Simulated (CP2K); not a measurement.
**A workflow on CH3FOS (SMILES OC(F)S)**

Aim: a geometry optimisation (GFN1-xTB), then vibrational wavenumbers of CH3FOS. 

Program for the calculation: CP2K 2026.2.

3 further runs of the same task are left out: 3 set aside as unsound or not needed.

### Step 1. The system as given

CH3FOS: 7 atoms, total charge 0, spin state singlet. SMILES: `OC(F)S`. All atoms were displaced at random from a relaxed shape. The run starts from this shape.

Bond lengths: O1–C2 1.322 Å, C2–F3 1.396 Å, C2–S4 1.815 Å, O1–H5 0.968 Å, C2–H6 1.113 Å, S4–H7 1.315 Å. Angles: O1–C2–F3 111.7°, O1–C2–S4 116.7°, F3–C2–S4 109.0°, O1–C2–H6 107.0°, F3–C2–H6 104.4°, S4–C2–H6 107.3°, C2–O1–H5 106.9°, C2–S4–H7 97.5°.

### Step 2. A geometry optimisation at GFN1-xTB (run 1)

The input, molecule.inp:

```
&GLOBAL
    PROJECT molecule
    RUN_TYPE GEO_OPT
    PRINT_LEVEL LOW
&END

&FORCE_EVAL
    METHOD QS
    &DFT
        &QS
            METHOD XTB
            EPS_DEFAULT 1.0E-10
            &XTB
                GFN_TYPE TBLITE
                &TBLITE
                    METHOD GFN1
                &END
                CHECK_ATOMIC_CHARGES F
            &END
        &END
        &POISSON
            PERIODIC NONE
            POISSON_SOLVER ANALYTIC
        &END
        &SCF
            SCF_GUESS ATOMIC
            EPS_SCF 1.0E-07
            MAX_SCF 150
            ADDED_MOS 2
            &DIAGONALIZATION
                ALGORITHM STANDARD
            &END
            &MIXING
                METHOD DIRECT_P_MIXING
                ALPHA 0.4
            &END
            &SMEAR ON
                METHOD FERMI_DIRAC
                ELECTRONIC_TEMPERATURE [K] 300
            &END
        &END
        &PRINT
            &MOMENTS
                PERIODIC F
                REFERENCE COM
                MAX_MOMENT 1
            &END
            &MULLIKEN OFF
            &END
            &HIRSHFELD OFF
            &END
        &END
    &END
    &SUBSYS
        &CELL
            ABC 18.7 18.5 18.5
            PERIODIC NONE
        &END
        &COORD
            O      9.637325    10.238372     9.511332
            C      9.723883     8.919128     9.516408
            F     10.675249     8.461654     8.602347
            S      8.177560     8.000252     9.270410
            H      9.368802    10.499748     8.618534
            H     10.129479     8.624072    10.509456
            H      8.024751     8.260786     7.990544
        &END
    &END
&END

&MOTION
    &GEO_OPT
        OPTIMIZER BFGS
        MAX_ITER 100
        MAX_FORCE 1.0E-04
        RMS_FORCE 6.7E-05
    &END
    &PRINT
        &TRAJECTORY
            &EACH
                GEO_OPT 1
            &END
        &END
        &FORCES ON
            &EACH
                GEO_OPT 1
            &END
        &END
        &RESTART OFF
        &END
        &RESTART_HISTORY OFF
        &END
    &END
&END
```

Run with:

```bash
$ OMP_NUM_THREADS=1 cp2k.psmp molecule.inp > molecule.out
```

The log of the run:

```text
CP2K| version string:                                       CP2K version 2026.2
[...]
 GLOBAL| Method name                                                        CP2K
[...]
 GLOBAL| Run type                                                        GEO_OPT
[...]
                             - Atoms:                                          7
[...]
                             - Spherical basis functions:                     27
[...]
 Number of electrons:                                                         26
[...]
  *** SCF run converged in    13 steps ***
[...]
 ENERGY| Total FORCE_EVAL ( QS ) energy [hartree]            -17.271206510286241
[...]
 OPT| Step number                                                              0
[...]
 OPT| Total energy [hartree]                                      -17.2712065103
[...]
 OPT| Step number                                                             20
[...]
 OPT| Total energy [hartree]                                      -17.2743676841
[...]
 OPT| Step number                                                             21
[...]
 OPT| Total energy [hartree]                                      -17.2743677096
[...]
 ***                    GEOMETRY OPTIMIZATION COMPLETED                      ***
[...]
  *** SCF run converged in     1 steps ***
[...]
  Fermi energy:                                                -0.22773143841511
[...]
 TB_DIPOLE| Moment [Debye]         -1.26794305       0.33826320      -0.63433821
 TB_DIPOLE| Derivative [a.u.]       0.00000000       0.00000000       0.00000000
 ENERGY| Total FORCE_EVAL ( QS ) energy [hartree]            -17.274367709596294
[...]
```

It took 1 s on 1 thread of Arm Neoverse N1, shared host; peak memory 0.14 GiB.

Steps, from the record of the run:

| step | energy from the first frame kept (eV) | largest force (eV/Å) |
| --- | --- | --- |
| 1 | 0.0000 | 1.1452 |
| 2 | -0.0339 | 0.5688 |
| 3 | -0.0395 | 0.2731 |
| 4 | -0.0415 | 0.0942 |
| 5 | -0.0420 | 0.0570 |
| 6 | -0.0422 | 0.0460 |
| 7 | -0.0424 | 0.0253 |
| 8 | -0.0425 | 0.0192 |
| 9 | -0.0425 | 0.0203 |
| 10 | -0.0427 | 0.0310 |
| 11 | -0.0428 | 0.0422 |
| 12 | -0.0429 | 0.0398 |
| 13 | -0.0430 | 0.0247 |
| 14 | -0.0431 | 0.0102 |
| 15 | -0.0431 | 0.0128 |
| 16 | -0.0432 | 0.0249 |
| 17 | -0.0433 | 0.0336 |
| 18 | -0.0433 | 0.0292 |
| 19 | -0.0434 | 0.0161 |
| 20 | -0.0434 | 0.0055 |
| 21 | -0.0434 | 0.0023 |
| 22 | -0.0434 | 0.0023 |

After the run. Bond lengths: O1–C2 1.362 Å, C2–F3 1.376 Å, C2–S4 1.803 Å, O1–H5 0.967 Å, C2–H6 1.096 Å, S4–H7 1.326 Å. Angles: O1–C2–F3 108.8°, O1–C2–S4 114.7°, F3–C2–S4 108.1°, O1–C2–H6 109.2°, F3–C2–H6 107.1°, S4–C2–H6 108.7°, C2–O1–H5 110.6°, C2–S4–H7 95.4°.

### Step 3. The harmonic vibrations at GFN1-xTB (run 2)

The input, molecule.inp:

```
&GLOBAL
   PROJECT molecule
   RUN_TYPE VIBRATIONAL_ANALYSIS
   PRINT_LEVEL LOW
&END GLOBAL

&FORCE_EVAL
   METHOD QS
   &DFT
      # Quickstep
      &QS
         METHOD XTB
         EPS_DEFAULT 1.0E-10
         &XTB
            GFN_TYPE TBLITE
            &TBLITE
               METHOD GFN1
            &END TBLITE
            CHECK_ATOMIC_CHARGES F
         &END XTB
      &END QS
      # isolated system
      &POISSON
         PERIODIC NONE
         POISSON_SOLVER ANALYTIC
      &END POISSON
      &SCF
         SCF_GUESS ATOMIC
         EPS_SCF 1.0E-08
         MAX_SCF 150
         ADDED_MOS 2
         &DIAGONALIZATION
            ALGORITHM STANDARD
         &END DIAGONALIZATION
         &MIXING
            METHOD DIRECT_P_MIXING
            ALPHA 0.4
         &END MIXING
         &SMEAR ON
            METHOD FERMI_DIRAC
            ELECTRONIC_TEMPERATURE [K] 300
         &END SMEAR
      &END SCF
      # extra output
      &PRINT
         &MOMENTS
            PERIODIC F
            REFERENCE COM
            MAX_MOMENT 1
         &END MOMENTS
         &MULLIKEN OFF
         &END MULLIKEN
         &HIRSHFELD OFF
         &END HIRSHFELD
      &END PRINT
   &END DFT
   # atoms, cell and kinds
   &SUBSYS
      # box in angstrom
      &CELL
         ABC 18.6 18.5 18.5
         PERIODIC NONE
      &END CELL
      &COORD
         O      9.545240    10.262232     9.428853
         C      9.686921     8.910100     9.513865
         F     10.619368     8.502590     8.587067
         S      8.170577     7.975180     9.232556
         H      9.316992    10.524820     8.527086
         H     10.080692     8.650956    10.503770
         H      7.980632     8.416606     7.996230
      &END COORD
   &END SUBSYS
&END FORCE_EVAL

# normal modes by finite differences
&VIBRATIONAL_ANALYSIS
   DX 0.01
   INTENSITIES T
   NPROC_REP 1
   &PRINT
      &PROGRAM_RUN_INFO ON
      &END PROGRAM_RUN_INFO
   &END PRINT
&END VIBRATIONAL_ANALYSIS
```

Run with:

```bash
$ OMP_NUM_THREADS=1 cp2k.psmp -i molecule.inp > molecule.out 2>&1
```

The log of the run:

```text
CP2K| version string:                                       CP2K version 2026.2
[...]
 GLOBAL| Method name                                                        CP2K
[...]
 GLOBAL| Run type                                           VIBRATIONAL_ANALYSIS
[...]
                             - Atoms:                                          7
[...]
                             - Spherical basis functions:                     27
[...]
  Dipole moment [Debye]
    X=   -0.00418016 Y=    0.00447986 Z=   -0.00713758     Total=     0.00940680
 VIB|
[...]
 VIB|Frequency (cm^-1)  1.3179767668E+02    2.9075453077E+02    3.4258304389E+02
 VIB|IR int (KM/Mole)   9.1931766745E+00    7.2033162221E+01    1.9608331324E+01
[...]
 VIB|Frequency (cm^-1)  1.1942300326E+03    1.2476684444E+03    1.3370914815E+03
 VIB|IR int (KM/Mole)   4.1773234435E+01    3.2517045460E+01    7.6985200073E+01
[...]
 VIB|Frequency (cm^-1)  2.6436757188E+03    3.0115982239E+03    3.6185842024E+03
 VIB|IR int (KM/Mole)   2.6293414228E+01    1.1796279186E+01    5.6673336313E+01
[...]
```

Run time: 1.6 s. Hardware: 1 thread of Arm Neoverse N1, shared host; peak memory 0.15 GiB.

### Step 4. Outcome

| quantity | value |
| --- | --- |
| run 1, GFN1-xTB: total energy at the end | -17.27437 Eh |
| run 1, GFN1-xTB: dipole moment (from atomic charges alone) | 1.46 D |
| run 2, GFN1-xTB: lowest harmonic wavenumber | 132 cm⁻¹ |
| run 2, GFN1-xTB: highest harmonic wavenumber | 3619 cm⁻¹ |
| run 2, GFN1-xTB: zero-point energy | 110.5 kJ/mol |

The dipole (run 1, GFN1-xTB) comes from point charges on the atoms alone, without atomic dipoles, so it is partial. The optimisation (run 1, GFN1-xTB) took 21 steps and changed the energy by -0.086 eV. All 15 modes (run 2, GFN1-xTB) are real, so the shape is a minimum at this level.
